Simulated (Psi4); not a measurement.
**AlH2OF (SMILES [OH][AlH][F]) at HF-3c/MINIX**

Aim: the energy change on altering one bond length of AlH2OF at HF-3c/MINIX, from 2 runs. 

Program for the calculation: Psi4 1.11.

### Step 1. The structure to begin with

AlH2OF: 5 atoms, total charge 0, spin state singlet. SMILES: `[OH][AlH][F]`. Geometry: a GFN2-xTB relaxation, a rough one for these elements and not checked as a minimum. This is one conformer, not always the lowest.

Bond lengths: O1–Al2 1.635 Å, Al2–F3 1.650 Å, O1–H4 0.946 Å, Al2–H5 1.492 Å. Angles: O1–Al2–F3 123.4°, O1–Al2–H5 119.8°, F3–Al2–H5 116.9°, Al2–O1–H4 177.6°.

### Step 2. Energy and forces at HF-3c/MINIX

Contents of alfh2o.xyz:

```xyz
5
AlFH2O
O     -1.021720     0.325810    -0.327270
Al     0.472970    -0.139110     0.144100
F      0.778780    -1.566900     0.912060
H     -1.871140     0.628670    -0.614330
H      1.641100     0.751530    -0.114560
```

Contents of job.py:

```python
import psi4

psi4.set_memory('1600 MB')
psi4.set_num_threads(1)
psi4.set_output_file('psi4.out', False)

with open('alfh2o.xyz') as f:
    atoms = ''.join(f.readlines()[2:])
m = psi4.geometry('0 1\n' + atoms + '')

options = {'reference': 'rks', 'scf_type': 'direct'}
psi4.set_options(options)

E, wfn = psi4.gradient('hf-3c', return_wfn=True)
print('gradient / Eh bohr^-1')
print(E.np.round(6))
print(f'energy = {wfn.energy():.10f} Eh')
for k, v in sorted(psi4.core.scalar_variables().items()):
    print(f'{k:45s} {v:18.10f}')
```

Started as:

```sh
$ python job.py
```

psi4.out:

```text
Psi4 1.11 release

gradient() will perform analytic gradient computation.

   => Loading Basis Set <=

    Name: MINIX
    Role: ORBITAL
    Keyword: BASIS

   => HF3C: Empirical Dispersion <=

        s6 =       1.000000
        s8 =       0.877700
        a1 =       0.417100
        a2 =       2.914900

         ---------------------------------------------------------
                                   SCF
                              RKS Reference
                        1 Threads,   1525 MiB Core
         ---------------------------------------------------------

  ==> Geometry <==

    Molecular point group: c1
    Full point group: C1

    Geometry (in Angstrom), charge = 0, multiplicity = 1:

       Center              X                  Y                   Z               Mass
    ------------   -----------------  -----------------  -----------------  -----------------
         O           -1.193352810552     0.746492660962    -0.565531499381    15.994914619570
         AL           0.301337189448     0.281572660962    -0.094161499381    26.981538530000
         F            0.607147189448    -1.146217339038     0.673798500619    18.998403162730
         H           -2.042772810552     1.049352660962    -0.852591499381     1.007825032230
         H            1.469467189448     1.172212660962    -0.352821499381     1.007825032230

  Running in c1 symmetry.

  Rotational constants: A =      1.24334  B =      0.21502  C =      0.18332 [cm^-1]
  Rotational constants: A =  37274.33187  B =   6446.11125  C =   5495.70275 [MHz]
  Nuclear repulsion =  100.879089140493420

  Charge       = 0
  Multiplicity = 1
  Electrons    = 32
  Nalpha       = 16
  Nbeta        = 16

  ==> Algorithm <==

  SCF Algorithm Type is DIRECT.
  DIIS enabled.
  MOM disabled.
  Fractional occupation disabled.
  Guess Type is SAD.
  Energy threshold   = 1.00e-08
  Density threshold  = 1.00e-08
  Integral threshold = 1.00e-12

  ==> Primary Basis <==

  Basis Set: MINIX
    Blend: MINIX
    Number of shells: 14
    Number of basis functions: 26
    Number of Cartesian functions: 27
    Spherical Harmonics?: true
    Max angular momentum: 2

   => Loading Basis Set <=

    Name: (MINIX AUX)
    Role: JKFIT
    Keyword: DF_BASIS_SCF

  Starting with a DF guess...

  ==> Integral Setup <==

  DFHelper Memory: AOs need 0.002 GiB; user supplied 1.118 GiB.
  SCF_SUBTYPE=INCORE selected. In-core MEM_DF algorithm will be used.
  Using in-core AOs.

  ==> MemDFJK: Density-Fitted J/K Matrices <==

    J tasked:                   Yes
    K tasked:                   Yes
    wK tasked:                   No
    Memory [MiB]:              1144
    Algorithm:                 Core
    Schwarz Cutoff:           1E-12
    Mask sparsity (%):       0.8876
    Fitting Condition:        1E-10

   => Auxiliary Basis Set <=

  Basis Set: (MINIX AUX)
    Blend: DEF2-UNIVERSAL-JKFIT
    Number of shells: 100
    Number of basis functions: 318
    Number of Cartesian functions: 381
    Spherical Harmonics?: true
    Max angular momentum: 4

  Minimum eigenvalue in the overlap matrix is 1.9402317423E-01.
  Reciprocal condition number of the overlap matrix is 9.5075405689E-02.
    Using symmetric orthogonalization.

  ==> Pre-Iterations <==

  SCF Guess: Superposition of Atomic Densities via on-the-fly atomic UHF (no occupation information).

   -------------------------
    Irrep   Nso     Nmo
   -------------------------
     A         26      26
   -------------------------
    Total      26      26
   -------------------------

  ==> Iterations <==

                           Total Energy        Delta E     RMS |[F,P]|

   @DF-RKS iter SAD:  -413.60602620493859   -4.13606e+02   0.00000e+00
   @DF-RKS iter   1:  -415.05558584922863   -1.44956e+00   1.15902e-02 DIIS/ADIIS
   @DF-RKS iter   2:  -415.11331494252795   -5.77291e-02   3.63423e-03 DIIS/ADIIS
   @DF-RKS iter   3:  -415.11850904322250   -5.19410e-03   5.97259e-04 DIIS/ADIIS
   @DF-RKS iter   4:  -415.11869625287136   -1.87210e-04   1.23274e-04 DIIS/ADIIS
   @DF-RKS iter   5:  -415.11870489878402   -8.64591e-06   1.63586e-05 DIIS
   @DF-RKS iter   6:  -415.11870513969103   -2.40907e-07   3.95126e-06 DIIS
   @DF-RKS iter   7:  -415.11870515729953   -1.76085e-08   7.29893e-07 DIIS
   @DF-RKS iter   8:  -415.11870515791395   -6.14421e-10   1.19650e-07 DIIS
   @DF-RKS iter   9:  -415.11870515793225   -1.83036e-11   2.69986e-08 DIIS
   @DF-RKS iter  10:  -415.11870515793362   -1.36424e-12   3.39656e-09 DIIS

  DF guess converged.

  ==> DirectJK: Integral-Direct J/K Matrices <==

    J tasked:                  Yes
    K tasked:                  Yes
    wK tasked:                  No
    Integrals threads:           1
    Screening Type:           CSAM
    Screening Cutoff:        1E-12
    Incremental Fock:           No

   @RKS iter  11:  -415.11902251806396   -4.15119e+02   3.41927e-06 DIIS
   @RKS iter  12:  -415.11902252380514   -5.74119e-09   8.21852e-07 DIIS
   @RKS iter  13:  -415.11902252421095   -4.05805e-10   2.74796e-07 DIIS
   @RKS iter  14:  -415.11902252426574   -5.47971e-11   7.60199e-08 DIIS
   @RKS iter  15:  -415.11902252427217   -6.42331e-12   1.77252e-08 DIIS
   @RKS iter  16:  -415.11902252427257   -3.97904e-13   4.23794e-09 DIIS
  Energy and wave function converged.

  ==> Post-Iterations <==

    Orbital Energies [Eh]
    ---------------------

    Doubly Occupied:

       1A    -58.063598     2A    -25.899023     3A    -20.285684
       4A     -4.866948     5A     -3.154485     6A     -3.152567
       7A     -3.150819     8A     -1.471090     9A     -1.274613
      10A     -0.694779    11A     -0.586533    12A     -0.549252
      13A     -0.540229    14A     -0.487580    15A     -0.476022
      16A     -0.444110

    Virtual:

      17A      0.156300    18A      0.251606    19A      0.327455
      20A      0.479127    21A      0.650177    22A      0.661096
      23A      0.734320    24A      0.916941    25A      1.101058
      26A      1.184246

    Final Occupation by Irrep:
              A
    DOCC [    16 ]
    NA   [    16 ]
    NB   [    16 ]

  @RKS Final Energy:  -415.11902252427257

   => Energetics <=

    Nuclear Repulsion Energy =            100.8790891404934200
    One-Electron Energy =                -781.7661434886987308
    Two-Electron Energy =                 265.7857402617115099
    Total Energy =                       -415.1190225242725660

Computation Completed

Properties will be evaluated at   0.000000,   0.000000,   0.000000 [a0]

Properties computed using the SCF density matrix

 Multipole Moments:

 ------------------------------------------------------------------------------------
     Multipole            Electronic (a.u.)      Nuclear  (a.u.)        Total (a.u.)
 ------------------------------------------------------------------------------------

 L = 1.  Multiply by 2.5417464519 to convert [e a0] to [Debye]
 Dipole X            :          0.7363550           -1.3954114           -0.6590565
 Dipole Y            :         -2.3439279            2.9063896            0.5624617
 Dipole Z            :          1.2895268           -1.6810587           -0.3915319
 Magnitude           :                                                    0.9507975

 ------------------------------------------------------------------------------------

	total time  =          2 seconds =       0.03 minutes

         ------------------------------------------------------------
                                   SCF GRAD
         ------------------------------------------------------------

  ==> Geometry <==

    Molecular point group: c1
    Full point group: C1

    Geometry (in Angstrom), charge = 0, multiplicity = 1:

       Center              X                  Y                   Z               Mass
    ------------   -----------------  -----------------  -----------------  -----------------
         O           -1.193352810552     0.746492660962    -0.565531499381    15.994914619570
         AL           0.301337189448     0.281572660962    -0.094161499381    26.981538530000
         F            0.607147189448    -1.146217339038     0.673798500619    18.998403162730
         H           -2.042772810552     1.049352660962    -0.852591499381     1.007825032230
         H            1.469467189448     1.172212660962    -0.352821499381     1.007825032230

  Nuclear repulsion =  100.879089140493420

  ==> Basis Set <==

  Basis Set: MINIX
    Blend: MINIX
    Number of shells: 14
    Number of basis functions: 26
    Number of Cartesian functions: 27
    Spherical Harmonics?: true
    Max angular momentum: 2

  ==> DirectJKGrad: Integral-Direct SCF Gradients <==

    Gradient:                    1
    J tasked:                  Yes
    K tasked:                  Yes
    wK tasked:                  No
    Integrals threads:           1
    Schwarz Cutoff:          1E-12

  -Total Gradient:
     Atom            X                  Y                   Z
    ------   -----------------  -----------------  -----------------
       1       -0.050705850502     0.017008404331    -0.016557149985
       2        0.049984904343     0.047714590982    -0.016245547306
       3        0.012796275004    -0.045328577361     0.024945903783
       4        0.013034154165    -0.002203357588     0.003193602928
       5       -0.025109483010    -0.017191060366     0.004663190580

	total time  =          0 seconds =       0.00 minutes
```

The script printed:

```text
gradient / Eh bohr^-1
[[-0.050706  0.017008 -0.016557]
 [ 0.049985  0.047715 -0.016246]
 [ 0.012796 -0.045329  0.024946]
 [ 0.013034 -0.002203  0.003194]
 [-0.025109 -0.017191  0.004663]]
energy = -415.1190225243 Eh
CURRENT ENERGY                                   -415.1190225243
CURRENT REFERENCE ENERGY                         -415.1190225243
DD SOLVATION ENERGY                                 0.0000000000
DISPERSION CORRECTION ENERGY                       -0.0093208772
HF KINETIC ENERGY                                 415.4507586527
HF POTENTIAL ENERGY                              -830.5697811770
HF TOTAL ENERGY                                  -415.1013140865
HF VIRIAL RATIO                                     1.9992015031
HF3C DISPERSION CORRECTION ENERGY                  -0.0093208772
NUCLEAR REPULSION ENERGY                          100.8790891405
ONE-ELECTRON ENERGY                              -781.7661434887
PCM POLARIZATION ENERGY                             0.0000000000
PE ENERGY                                           0.0000000000
SCF ITERATION ENERGY                             -415.1190225243
SCF ITERATIONS                                     16.0000000000
SCF TOTAL ENERGY                                 -415.1190225243
TWO-ELECTRON ENERGY                               265.7857402617
```

Wall time 2.9 s (1 thread of Intel Xeon 6975P-C (Granite Rapids), shared host); peak memory 0.2 GiB.

(Continued in part 2 of 2.)
